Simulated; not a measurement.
Someone proposes this structure and relaxes it. [CH3O]+ (intended: SMILES C=[OH+]), flat 2D drawing taken as the geometry.

```xyz
5

C     -0.4052    -0.0354     0.0000
O      0.6535     0.5758     0.0000
H     -1.3578     0.5146     0.0000
H     -0.4052    -1.1337     0.0000
H      1.5146     0.0787     0.0000
```
Charge +1, spin multiplicity 1.

The numbers are results of frozen-core CCSD(T)/def2-TZVP, restricted, not measurements.

After 5 energy evaluations the energy has fallen by 1.44 kcal/mol and the intended bonds are there. The end point (Cs): minimum.

Final geometry:
Bond lengths (Å): C1–O2 1.251, C1–H3 1.090, C1–H4 1.092, O2–H5 0.985; angles (°): O2–C1–H3 115.7, O2–C1–H4 121.6, H3–C1–H4 122.7, C1–O2–H5 114.9.

Bonds are judged by distance (1.2 times the sum of covalent radii, 1.32 for bridging hydrogen, 1.5 where pieces are held stiffly; atoms across a flat four-ring of two O, N, S or halogen bridges, and doubly bridged s-block atoms, are not joined).
